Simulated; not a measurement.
`O=COCS` + `OCF` → `FCOCS` + `O=CO`  (substitution at a C–O bond)

Isolated molecules relaxed with PBE0-D4/def2-TZVP; ΔE leaves out vibrations. CCSD(T)/CBS adds triple-zeta CCSD(T) − MP2 to the extrapolated MP2 energy (def2 sets, frozen cores). This one scheme is used for every species. DFT in def2-TZVPP. B3LYP here is the variant with VWN-RPA as its local correlation; programs differ in this. Each species was taken in one conformer, which may not be the lowest.

```
             level  ΔE (kcal/mol)  difference from CCSD(T)/CBS
         revPBE-D4           -1.0                         -0.4
           BLYP-D4           -0.9                         -0.3
         r2SCAN-D4           -0.9                         -0.3
            B97M-V           -1.2                         -0.6
        r2SCANh-D4           -0.9                         -0.3
      CAM-B3LYP-D4           -0.9                         -0.3
           ωB97X-V           -1.0                         -0.4
           ωB97M-V           -1.0                         -0.4
          PBE-QIDH           -0.9                         -0.3
               PBE           -1.1                         -0.5
             B3LYP           -0.9                         -0.3
RPA@PBE/def2-TZVPP           -0.6                          0.0
       HF/def2-SVP           -1.3                         -0.7
  CCSD(T)/def2-SVP           -1.4                         -0.8
    MP2/def2-QZVPP           -0.6                          0.0
      HF/CBS(def2)           -0.8                         -0.2
       CCSD(T)/CBS           -0.6                            0
```

Largest T1 diagnostic among the species: 0.016.

Leaving LDA and LC-ωPBE aside and taking each functional with its dispersion term where it has one, the values, not all of them listed here, spread over 0.4 kcal/mol, from B97M-V to B2PLYP. At CCSD(T), def2-SVP lies −0.8 kcal/mol from the extrapolated value and def2-TZVPP −0.2 kcal/mol.

CCSD(T)/CBS has its own doubt, a few kJ/mol and more with outer-core shells, so smaller differences from it don't rank the levels.

Wall times of runs on species here (5 to 10 atoms): revPBE-D4/def2-TZVPP single point (4 runs), 0.7 to 2.9 s each on 2 to 4 threads; PBE0-D4/def2-TZVPP single point (4 runs), 0.9 to 4 s each on 2 to 4 threads; B3LYP-D4/def2-TZVPP single point (4 runs), 1.1 to 6.5 s each on 2 to 4 threads; wB97X-V/def2-TZVPP single point (4 runs), 2.6 to 11 s each on 2 to 4 threads; MP2/def2-QZVPP single point (3 runs), 4.3 to 31 s each on 2 to 4 threads; CCSD(T)/def2-QZVPP single point, 8 min on 2 threads. They ran on various AMD EPYC, Arm Neoverse and Intel Xeon processors (where recorded). Some hosts were shared, and the program was a development build.
